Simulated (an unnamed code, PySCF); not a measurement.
Complex: H2O (SMILES O) (first 3 atoms) with ClF (SMILES FCl); geometry from B3LYP-D3(BJ)/def2-TZVP.
(charge 0, multiplicity 1):
```xyz
5

O     -0.329     0.464     0.027
H     -0.715    -0.333    -0.355
H      0.547     0.550    -0.368
F      0.388    -0.502     3.966
Cl     0.085    -0.093     2.376
```

Monomers are frozen at their geometry in the pair; levels with a basis set take the counterpoise correction. Rows marked so take none.

Frozen-core correlation. Rows in 3-21G carry no dispersion term and start afresh at each structure.

Codes used: the unnamed code with Gaussian orbitals; PySCF for 3-21G rows, the dispersion terms.

One of these levels gives -53.8 kJ/mol for the interaction energy. Which one is it?
A) B3LYP/3-21G (no counterpoise)
B) B3LYP-D3(BJ)/def2-TZVPPD
C) CCSD(T)/aug-cc-pV(D+d)Z
D) PBE/def2-TZVPPD

A, B3LYP/3-21G (no counterpoise). The others give -32.9 (PBE/def2-TZVPPD), -28.5 (B3LYP-D3(BJ)/def2-TZVPPD), -16.6 (CCSD(T)/aug-cc-pV(D+d)Z)
